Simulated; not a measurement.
Lattice parameter c (Å) of solids drawn from the class of elemental solids other than molecular ones, at two levels: PBE (PAW), and LDA (plane waves, PAW).

```tsv
solid	PBE	LDA
hcp Ti	4.650	4.534
hcp Ru	4.292	4.222
hcp Co	4.032	3.919
hcp Mg	5.187	5.083
hcp Hf	5.068	4.945
hcp Os	4.346	4.288
hcp Re	4.482	4.416
hcp Tl	5.646	5.428
hcp Sc	5.165	4.988
hcp Lu	5.463	?
```

Question: Estimate the withheld LDA value from the other rows.

Answer: One way: carry over the typical ratio. The ratios LDA / PBE of the other rows, in order: 0.9614, 0.9657, 0.9720, 0.9751, 0.9757, 0.9799, 0.9837, 0.9853, 0.9867; median 0.9757. hcp Lu: 5.463 × 0.9757 = 5.330 Å; the run gives 5.246 Å. The ratios spread from 0.9614 to 0.9867, so such an estimate is rough. hcp Lu lies outside that spread.

Over all 10 rows LDA is the larger in 0.

The program's runs of these crystals have no spin polarisation, but for hcp Co.

Density-functional runs with spin start from parallel moments for hcp Co.

Spin–orbit coupling is left out, also for the solids with elements from indium on (hcp Hf, hcp Os, hcp Re, hcp Tl, hcp Lu); its size isn't shown.

Caveats: scalar-relativistic PBE overestimates the cell volume of hcp Tl by about a tenth. The program's density-functional and Hartree–Fock values are scalar-relativistic unless marked +SOC, with PAW data made under PBE.

The program is an electronic-structure code.
